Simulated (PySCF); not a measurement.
Computed properties of acetic acid (C₂H₄O₂), SMILES CC(=O)O

C2H4O2, SMILES CC(=O)O. The structure is a stationary point at PBE0-D3(BJ)/def2-SVP. The values are those of a single conformer. All values are computed for the isolated molecule unless a solvent is named; none is compared with measurement here.

**Structure.** The optimised structure has Cs symmetry. All 18 harmonic modes at PBE0-D3(BJ)/def2-SVP (PySCF) are real, so it is a minimum. With heavy atoms numbered as in [CH3:1][C:2]([OH:3])=[O:4], the shortest bond between them is C2–O4 at 1.202 Å and the longest C1–C2 at 1.499 Å.

**Vibrations.** The strongest infrared lines (harmonic, unscaled, degenerate partners summed) lie at 1906 cm⁻¹ (328 km/mol, C 64 %, O 33 %), 1231 cm⁻¹ (203 km/mol, H 53 %, O 36 %, C 11 %), 1427 cm⁻¹ (114 km/mol, H 48 %, C 46 %). The softest mode is at 80 cm⁻¹ and the zero-point energy is 39.1 kcal/mol.

**Electronic structure.** HF/def2-TZVPD (PySCF) places the frontier levels at -12.43 and 1.53 eV, a gap of 13.96 eV, and gives a dipole moment of 2.00 D and a mean polarisability of 31.2 bohr³.

**Excitations.** TDDFT-M06-2X/def2-SVPD (PySCF) has S1 at 5.70 eV (218 nm, f = 0.000, dark); the most intense of the 10 singlets computed lies at 8.66 eV (f = 0.11). T1 (TDA) is at 5.33 eV. No vertical singlet excitation falls in the visible range (under 3.1 eV).

**NMR.** GIAO shifts at PBE0/pcSseg-1 (PySCF) (non-relativistic, atoms alike by connectivity averaged): ¹³C from 22.0 to 175.3 ppm against TMS; ¹H from 2.3 to 5.8 ppm against TMS.
